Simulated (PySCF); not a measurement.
Isomers of C4H6O2, mass 86.037 u with the commonest isotopes. Theory: PBE0-D3(BJ)/def2-SVP geometry optimisation, gas phase (PySCF 2.14.0). One conformer each, none proved a minimum here; rigid rotors.

Question: Order these by rotational constant B, smallest first.
A. `[O:1]=[C:2]([OH:3])[CH:4]1[CH2:5][CH2:6]1` with O1–C2–O3–H 0°, O1–C2–C4–C5 -146°
B. `[O:1]=[C:2]1[CH2:3][CH2:4][CH2:5][O:6]1` with O1–C2–C3–C4 -163°, C2–C3–C4–C5 -29°, C3–C4–C5–O6 31°, C4–C5–O6–C2 -22° (gamma-butyrolactone)
C. `[CH2:1]=[CH:2][C:3](=[O:4])[O:5][CH3:6]` with C1–C2–C3–O4 -1°, C2–C3–O5–C6 180°
D. beta-butyrolactone, `C[C@H]1CC(=O)O1`
E. `[CH2:1]=[C:2]([CH3:3])[C:4](=[O:5])[OH:6]` with C1–C2–C4–O5 180°, C2–C4–O6–H 180° (methacrylic acid)
F. `[CH3:1][C:2](=[O:3])[C:4]([CH3:5])=[O:6]` with C1–C2–C4–C5 180°
G. `[CH2:1]=[CH:2][CH2:3][C:4](=[O:5])[OH:6]` with C1–C2–C3–C4 -136°, C2–C3–C4–O5 -17°, C3–C4–O6–H 178°

Answer: G (2059 MHz), C (2339 MHz), D (2714 MHz), A (2791 MHz), F (3406 MHz), E (3524 MHz), B (3615 MHz).

Question: Order these by out-of-plane moment Σ m c² = (Ia + Ib − Ic)/2, largest first.
A. `[CH2:1]=[C:2]([CH3:3])[C:4](=[O:5])[OH:6]` with C1–C2–C4–O5 180°, C2–C4–O6–H 180° (methacrylic acid)
B. `[CH2:1]=[CH:2][CH2:3][C:4](=[O:5])[OH:6]` with C1–C2–C3–C4 -136°, C2–C3–C4–O5 -17°, C3–C4–O6–H 178° (3-butenoic acid)
C. `[O:1]=[C:2]([OH:3])[CH:4]1[CH2:5][CH2:6]1` with O1–C2–O3–H 0°, O1–C2–C4–C5 -146°
D. `C[C@H]1CC(=O)O1` (beta-butyrolactone)
E. `[O:1]=[C:2]1[CH2:3][CH2:4][CH2:5][O:6]1` with O1–C2–C3–C4 -163°, C2–C3–C4–C5 -29°, C3–C4–C5–O6 31°, C4–C5–O6–C2 -22°
F. `[CH3:1][C:2](=[O:3])[C:4]([CH3:5])=[O:6]` with C1–C2–C4–C5 180° (2,3-butanedione)

Answer: C (19.66 u·Å²), D (14.13 u·Å²), B (7.53 u·Å²), E (6.60 u·Å²), F (3.11 u·Å²), A (1.56 u·Å²).

Question: Order these by rotational constant C, largest first.
A. `[O:1]=[C:2]1[CH2:3][CH2:4][CH2:5][O:6]1` with O1–C2–C3–C4 -163°, C2–C3–C4–C5 -29°, C3–C4–C5–O6 31°, C4–C5–O6–C2 -22°
B. beta-butyrolactone (`C[C@H]1CC(=O)O1`)
C. `[CH2:1]=[CH:2][C:3](=[O:4])[O:5][CH3:6]` with C1–C2–C3–O4 -1°, C2–C3–O5–C6 180°
D. `[CH2:1]=[C:2]([CH3:3])[C:4](=[O:5])[OH:6]` with C1–C2–C4–O5 180°, C2–C4–O6–H 180° (methacrylic acid)
E. `[CH2:1]=[CH:2][CH2:3][C:4](=[O:5])[OH:6]` with C1–C2–C3–C4 -136°, C2–C3–C4–O5 -17°, C3–C4–O6–H 178° (3-butenoic acid)

Answer: A (2589 MHz), B (2389 MHz), D (2160 MHz), C (1933 MHz), E (1767 MHz).

```
         SMILES  point group  Ia (u·Å²)  Ib (u·Å²)  Ic (u·Å²)      κ  μa (D)  μb (D)  μc (D)
C[C@H]1CC(=O)O1           C1      53.54     186.24     211.53  -0.91    3.69    2.14    0.50
      O=C1CCCO1           C1      68.63     139.78     195.22  -0.57    4.21    1.41    0.41
     C=CCC(=O)O           C1      55.55     245.51     286.01  -0.92    0.31    1.54    0.23
   C=C(C)C(=O)O           Cs      93.71     143.40     233.99  -0.16    0.52    1.46    0.00
     C=CC(=O)OC      near Cs      48.60     216.05     261.45  -0.90    0.16    1.47    0.01
    O=C(O)C1CC1           Cs      67.01     181.10     208.79  -0.86    1.59    1.20    0.01
   CC(=O)C(C)=O           Ci      95.20     148.38     237.35  -0.20    0.00    0.00    0.00
```

Run times: 7 timed runs behind this (PBE0-D3(BJ)/def2-SVP geometry optimisation; inputs of 12 atoms) took 30 to 67 s of wall time each (median 40 s), on one thread of Arm Neoverse V1 or Arm Neoverse V2 (where recorded). Some hosts were shared with other jobs, which can slow a run.
